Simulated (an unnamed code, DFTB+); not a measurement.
**Loss of NH3: C3H9N → C3H6 + NH3**

Species: C3H9N (propylamine) `CCCN`, singlet; C3H6 (propene) `C=CC`, singlet; NH3 (ammonia) `N`, singlet. 

Shapes, held fixed at every level: PBE0-D4/def2-TZVP. Flexible molecules stand in one conformer, not always the lowest. Programs: unnamed code, DFTB+ 25.1. Electronic energies: no zero-point or thermal term.

```csv
level,kind,ΔE (kJ/mol),less CCSD(T)/CBS estimate
DFTB1,semi-empirical,+68.8,+10.5
HF/def2-TZVPP,Hartree–Fock,+40.8,-17.5
PBE-D4/def2-TZVPP,GGA,+65.8,+7.5
r2SCAN-D4/def2-TZVPP,meta-GGA,+65.3,+7.0
B3LYP/6-31G* (Cartesian functions),global hybrid,+74.8,+16.5
B2PLYP/def2-TZVPP,double hybrid,+50.8,-7.5
MP2/def2-TZVPP,perturbation theory,+65.2,+6.9
CCSD/def2-TZVPP,coupled cluster or CI,+59.5,+1.2
CCSD(T)/CBS estimate,coupled cluster or CI,+58.3,0.0
```

The highest level, CCSD(T)/CBS estimate, gives ΔE = +58.3 kJ/mol; the levels span +40.8 to +74.8. The column of differences is taken from that level and isn't an error. No measured value is set beside it here. The CBS estimate extrapolates MP2 from def2-TZVPP and def2-QZVPP and adds CCSD(T) − MP2 in the triple-zeta set, cores frozen.

The unnamed code was a development build.
